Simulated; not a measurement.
A nudged elastic band was laid between two geometries of FH + FH + H4Si (9 atoms, charge 0, multiplicity 1).

Method: RKS PBE0-D4/def2-SVP.

```yaml
movable_images: 5
climbing_image: yes
spring: 5.0 eV/Å²
optimiser: quadratic models (default)
start_path: through a guess of the saddle point
force_threshold: 0.05 eV/Å
iteration_limit: 60
end_points: relaxed
```

Image 0:

```xyz
9
Properties=species:S:1:pos:R:3
Si -1.071 -0.655 -0.321
H -0.288 -0.562 0.963
H -1.919 -1.875 -0.178
H -0.130 -0.830 -1.459
H -1.923 0.554 -0.452
H 1.345 1.427 -0.068
F 0.669 1.750 -0.627
H 1.275 -0.169 1.114
F 2.042 0.359 1.029
```

Image 6:

```xyz
9
Properties=species:S:1:pos:R:3
Si -1.171 -0.057 -0.779
H 0.950 -1.574 1.254
H -1.769 -0.588 0.472
H -0.338 -1.073 -1.471
H -2.214 0.493 -1.684
H 1.311 1.319 0.446
F -0.193 1.206 -0.374
H 1.320 -0.907 1.228
F 2.106 1.181 0.909
```

Question: What changes between the two ends?

Answer: Bonds broken: Si1–H2, H6–F7, H8–F9. Bonds formed: Si1–F7, H2–H8, H6–F9. FH + FH + H4Si becomes FH + FH3Si + H2.

Question: What energy profile does the band end with?

Answer: The forces met the threshold. The highest image is number 3 of 0 to 6, 26.5 kcal/mol above the first end and 43.9 kcal/mol above the last; the last end lies 17.3 kcal/mol below the first. Neighbouring images differ by up to 1.4 eV, so the band resolves the path poorly. A vibrational analysis at the climbing image gives 2 clearly imaginary modes (1052i, 72i cm⁻¹): a point of higher order, so a lower path passes nearby. The orbitals stay closed-shell, which can raise the energy where a bond breaks towards radicals; this wasn't checked here.

```json
{"image": "0", "path coordinate (Å)": "0.00", "energy (kcal/mol)": "0.0", "Si1–H2 (Å)": "1.51", "H6–F7 (Å)": "0.93", "H8–F9 (Å)": "0.94"}
{"image": "1", "path coordinate (Å)": "0.54", "energy (kcal/mol)": "0.7", "Si1–H2 (Å)": "1.50", "H6–F7 (Å)": "0.94", "H8–F9 (Å)": "0.94"}
{"image": "2", "path coordinate (Å)": "1.08", "energy (kcal/mol)": "8.5", "Si1–H2 (Å)": "1.53", "H6–F7 (Å)": "0.96", "H8–F9 (Å)": "0.97"}
{"image": "3", "path coordinate (Å)": "1.62", "energy (kcal/mol)": "26.5", "Si1–H2 (Å)": "1.68", "H6–F7 (Å)": "1.19", "H8–F9 (Å)": "1.23"}
{"image": "4", "path coordinate (Å)": "2.80", "energy (kcal/mol)": "-6.8", "Si1–H2 (Å)": "2.50", "H6–F7 (Å)": "1.58", "H8–F9 (Å)": "1.92"}
{"image": "5", "path coordinate (Å)": "3.99", "energy (kcal/mol)": "-16.7", "Si1–H2 (Å)": "3.38", "H6–F7 (Å)": "1.72", "H8–F9 (Å)": "2.24"}
{"image": "6", "path coordinate (Å)": "5.17", "energy (kcal/mol)": "-17.3", "Si1–H2 (Å)": "3.31", "H6–F7 (Å)": "1.72", "H8–F9 (Å)": "2.25"}
```

Question: What is the geometry of the highest image?

Answer: 
```xyz
9
Properties=species:S:1:pos:R:3:forces:R:3
Si -0.805 -0.327 -0.466 -0.01 -0.01 -0.01
H 0.095 -0.661 0.913 0.00 0.00 0.01
H -1.523 -1.545 0.075 0.00 0.01 0.00
H -0.251 -0.841 -1.747 0.00 0.00 0.00
H -1.888 0.692 -0.434 0.00 0.00 -0.01
H 1.277 1.062 0.189 -0.03 0.00 -0.03
F 0.398 1.130 -0.608 0.02 0.01 0.03
H 0.881 -0.155 1.041 -0.01 -0.01 0.00
F 1.817 0.644 1.037 0.03 0.00 0.01
```

Run time: 31 s on 2 threads of AMD EPYC 9R45 96-Core Processor (Zen 5), on a shared host, peak memory 0.2 GiB.
